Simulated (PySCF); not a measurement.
**ClHOSi (SMILES O[Si]Cl) at CCSDT/STO-3G**

Aim: the vertical singlet–triplet gap of ClHOSi at CCSDT/STO-3G, from 2 runs. 

The calculation is run with PySCF 2.14.0.

## Step 1: The molecule

ClHOSi has 4 atoms, charge 0, and is taken as a singlet. As SMILES, `O[Si]Cl`. Geometry: relaxed at PBE0-D4/def2-TZVP.

Bond lengths: O1–Si2 1.637 Å, Si2–Cl3 2.110 Å, O1–H4 0.963 Å. Angles: O1–Si2–Cl3 101.3°, Si2–O1–H4 120.4°.

## Step 2: A single-point energy at CCSDT/STO-3G

Contents of input.py:

```python
from pyscf import gto, scf, cc

mol = gto.Mole()
mol.atom = '''
O     -1.723052     0.850755    -0.583358
Si    -0.820519    -1.492317     1.222653
Cl     3.141292    -1.324698     0.796331
H     -0.492841     1.852687    -1.473986
'''
mol.spin = 0
mol.basis = 'sto-3g'
mol.max_memory = 1860
mol.unit = 'bohr'
mol.charge = 0
mol.verbose = 3
mol.build()

hf = scf.RHF(mol)
hf.conv_tol = 1e-10
hf.kernel()
if not hf.converged:
    hf = hf.newton().run(hf.mo_coeff, hf.mo_occ)

mycc = cc.CCSDT(hf, frozen=11)
mycc.kernel()
etot = mycc.e_tot
print(f'total energy: {etot:.8f} hartree')
```

Command:

```bash
$ OMP_NUM_THREADS=1 python input.py
```

The log of the run:

```text
converged SCF energy = -814.656436837348
_make_eris_incore_RCCSDT

WARN: A large `blksize` is being used, which may cause large memory consumption
      for storing contraction intermediates. If memory is sufficient, consider using
      `pyscf.cc.rccsdt_highm.RCCSDT` instead.

RCCSDT converged
E(RCCSDT) = -814.7555020890486   E_corr = -0.09906525170056077
E_corr(same-spin) = -0.0155155461203547
E_corr(oppo-spin) = -0.0835497055802061
total energy: -814.75550209 hartree
```

Wall time 1.3 s (1 thread of Intel Xeon Platinum 8488C (Sapphire Rapids), shared host); peak memory 0.11 GiB.

## Step 3: The triplet

Contents of calc.py:

```python
from pyscf import gto, scf, cc

system = gto.M(
    atom='''
O     -0.911800     0.450200    -0.308700
Si    -0.434200    -0.789700     0.647000
Cl     1.662300    -0.701000     0.421400
H     -0.260800     0.980400    -0.780000
''',
    verbose=4,
    basis='sto-3g',
    spin=2,
    max_memory=1860,
)

calc0 = scf.UHF(system)
calc0.conv_tol = 1e-10
calc0.kernel()
if not calc0.converged:
    calc0 = calc0.newton().run(calc0.mo_coeff, calc0.mo_occ)

mycc = cc.CCSDT(calc0, frozen=11)
mycc.kernel()
e_final = mycc.e_tot
print('E = %.10f Eh' % e_final)
```

Command:

```bash
$ OMP_NUM_THREADS=1 python calc.py
```

The log of the run:

```text
PySCF version 2.14.0

[INPUT] num. atoms = 4
[INPUT] num. electrons = 40
[INPUT] charge = 0
[INPUT] spin (= nelec alpha-beta = 2S) = 2
[INPUT] symmetry False subgroup None
[INPUT] Mole.unit = angstrom
[INPUT] Symbol           X                Y                Z      unit          X                Y                Z       unit  Magmom
[INPUT]  1 O     -0.911800000000   0.450200000000  -0.308700000000 AA   -1.723052280378   0.850754701279  -0.583358454653 Bohr   0.0
[INPUT]  2 Si    -0.434200000000  -0.789700000000   0.647000000000 AA   -0.820519083286  -1.492316720569   1.222652802594 Bohr   0.0
[INPUT]  3 Cl     1.662300000000  -0.701000000000   0.421400000000 AA    3.141291736865  -1.324698013320   0.796330588892 Bohr   0.0
[INPUT]  4 H     -0.260800000000   0.980400000000  -0.780000000000 AA   -0.492840573287   1.852687492524  -1.473986377161 Bohr   0.0

[... 27 lines left out ...]
WARN: HOMO 0.0733278860526963 >= LUMO -0.262276598987772
[... 50 lines left out ...]
converged SCF energy = -814.547558888584  <S^2> = 2.0011593  2S+1 = 3.0007727
[... 17 lines left out ...]
WARN: A large `blksize_v_aaa` is being used, which may cause large memory consumption
[... 3 lines left out ...]
WARN: A large `blksize_v_aab` is being used, which may cause large memory consumption
[... 10 lines left out ...]
Init t2, MP2 energy = -0.0527756311092178
[... 21 lines left out ...]
UCCSDT converged
[... 3 lines left out ...]
E = -814.6186180361 Eh
```

It took 2.4 s on 1 thread of Intel Xeon Platinum 8488C (Sapphire Rapids), shared host; peak memory 0.11 GiB.

## Step 4: Results

Level: CCSDT/STO-3G, 11 core orbitals frozen.

| quantity | value |
| --- | --- |
| singlet: total energy | -814.75550 Eh |
| singlet: dipole moment (Hartree–Fock density) | 2.25 D |
| singlet: HOMO energy (Hartree–Fock orbitals) | -7.74 eV |
| singlet: LUMO energy (Hartree–Fock orbitals) | 5.61 eV |
| singlet: HOMO–LUMO gap (Hartree–Fock orbitals) | 13.35 eV |
| singlet: correlation energy (11 core orbitals frozen) | -99.1 mEh |
| singlet: T1 diagnostic | 0.020 |
| triplet: total energy | -814.61862 Eh |
| triplet: dipole moment (Hartree–Fock density) | 2.97 D |
| triplet: HOMO energy (Hartree–Fock orbitals) (highest over α and β) | -4.91 eV |
| triplet: LUMO energy (Hartree–Fock orbitals) (lowest over α and β) | 2.65 eV |
| triplet: correlation energy (11 core orbitals frozen) | -71.1 mEh |
| triplet: ⟨S²⟩ | 2.001 |
| triplet: T1 diagnostic | 0.014 |
| vertical energy of the triplet above the singlet | 3.725 eV |

**Reading.** At this shape the triplet lies 3.72 eV (359 kJ/mol) above the singlet. The T1 diagnostic (singlet) of 0.020 is above the customary mark of 0.02, so a single reference may not serve. Mulliken charges (singlet) of the mean-field density run from -0.49 on O1 to +0.77 on Si2; they depend strongly on the basis. Mulliken charges (triplet) of the mean-field density run from -0.49 on O1 to +0.70 on Si2.
